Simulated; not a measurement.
The input, for the program:

```yaml
crystal:
  periodic: [false, false, false]
  atoms:
    - {symbol: Ga, position_ang: [0.000000, -0.114925, 1.447940]}
    - {symbol: Ga, position_ang: [0.000000, 0.188930, -0.883077]}
    - {symbol: O, position_ang: [0.000000, -0.378661, -2.628750]}
    - {symbol: H, position_ang: [0.000000, 0.891466, 2.653442]}
basis:
  gaussian: {orbitals: cc-pVDZ}
magnetization: {spin_polarized: false, initial_magnetization: 5}
correlation: {method: ccsdt_q, electrons: outside_noble_gas}
```

```sh
$ dft run in.yaml --threads 1 --pin off --events-out ev --progress --plain --max-ram 2393MiB
```

Log:

```
1415 factors; integrals over basis functions are off by at most 1.6e-7 eV
mean field evaluation 1: about -106711.0975 eV, gradient 1.2e1 eV
mean field evaluation 2: about -106711.1120 eV, gradient 1.2e1 eV
mean field evaluation 4: about -106712.1497 eV, gradient 3.5e0 eV
mean field evaluation 8: about -106712.4067 eV, gradient 8.6e-1 eV
mean field evaluation 16: about -106712.9081 eV, gradient 1.2e-2 eV
mean field evaluation 32: about -106712.9896 eV, gradient 1.7e-2 eV
mean field evaluation 64: about -106712.1526 eV, gradient 2.4e0 eV
mean field evaluation 96: about -106712.2789 eV, gradient 2.8e-1 eV
mean field evaluation 128: about -106712.9337 eV, gradient 2.8e0 eV
mean field evaluation 160: about -106711.6476 eV, gradient 2.9e-1 eV
...
mean field -106713.08209474 eV, -3921.6334342568 hartree, gradient 2.2e-6 eV, S^2 8.750000; 27 other end points of the search recorded, 0 dependent functions left out
...
determinant -106713.08209474 eV, -3921.6334342568 hartree, with singles and doubles -106719.34960280 eV, -3921.8637609295 hartree
determinant -106712.98957063 eV, -3921.6300340583 hartree, with singles and doubles -106720.03034199 eV, -3921.8887776336 hartree
determinant -106712.90805728 eV, -3921.6270384980 hartree, with singles and doubles -106719.94653259 eV, -3921.8856976948 hartree
determinant -106712.27804931 eV, -3921.6038861322 hartree, with singles and doubles -106719.66375519 eV, -3921.8753058172 hartree
determinant -106712.25601970 eV, -3921.6030765590 hartree, with singles and doubles -106719.64550543 eV, -3921.8746351508 hartree
determinant -106711.91870982 eV, -3921.5906806494 hartree, with singles and doubles -106719.02341861 eV, -3921.8517738819 hartree
determinant -106711.70549156 eV, -3921.5828450231 hartree, with singles and doubles -106718.76894111 eV, -3921.8424220061 hartree
determinant -106711.64785122 eV, -3921.5807267794 hartree, with singles and doubles -106717.91285498 eV, -3921.8109614211 hartree
determinant -106710.93406121 eV, -3921.5544954805 hartree, with singles and doubles -106717.98523358 eV, -3921.8136212857 hartree
determinant -106710.80626317 eV, -3921.5497989890 hartree, with singles and doubles -106718.06600395 eV, -3921.8165895418 hartree
determinant -106710.71883613 eV, -3921.5465861048 hartree, with singles and doubles -106717.75550795 eV, -3921.8051790246 hartree
determinant -106709.66189478 eV, -3921.5077442264 hartree, with singles and doubles -106716.54561386 eV, -3921.7607162368 hartree
determinant -106712.98957063 eV, -3921.6300340583 hartree, with singles and doubles -106720.04079193 eV, -3921.8891616616 hartree
determinant -106712.90805728 eV, -3921.6270384980 hartree, with singles and doubles -106719.96531755 eV, -3921.8863880293 hartree
determinant -106712.27804931 eV, -3921.6038861322 hartree, with singles and doubles -106719.65781225 eV, -3921.8750874178 hartree
determinant -106712.25601970 eV, -3921.6030765590 hartree, with singles and doubles -106719.65290376 eV, -3921.8749070342 hartree
...
29 core orbitals not correlated, not the lowest: weight in the atoms' cores, before any rotation towards them, 0.838 or more for the frozen orbitals, at most 0.303 for the correlated occupied ones
reference -106712.98957063 eV, -3921.6300340583 hartree; 9, 4 occupied and 35, 40 virtual orbitals, 1415 factors
second order -5.94905773 eV of doubles, -0.11789654 eV of singles
...
cycle  45  -7.34066766 eV  change    1.1e-6 eV  update   3.0e-6
cycle  46  -7.34066725 eV  change    4.0e-7 eV  update   2.6e-6
cycle  47  -7.34066703 eV  change    2.3e-7 eV  update   2.4e-6
cycle  48  -7.34066649 eV  change    5.4e-7 eV  update   2.1e-6
cycle  49  -7.34066573 eV  change    7.6e-7 eV  update   1.9e-6
cycle   1  -7.34066560 eV  update   1.5e-6
cycle   2  -7.34066574 eV  change   -1.5e-7 eV  update   1.3e-6
cycle   3  -7.34066662 eV  change   -8.8e-7 eV  update   1.1e-6
cycle   4  -7.34066714 eV  change   -5.2e-7 eV  update   9.2e-7
cycle   5  -7.34066772 eV  change   -5.8e-7 eV  update   7.4e-7
perturbative correction -0.02137008 eV, -0.0007853358 hartree
Total energy: -106720.35160842 eV, -3921.9005839569 hartree
```

The determinant lies 0.09 eV above the lowest one of its kind in the log. The T1 diagnostic is 0.055.

Ran on 1 thread of Arm Neoverse V1, shared host: 7.6 min wall, 1.1 GiB peak host memory.
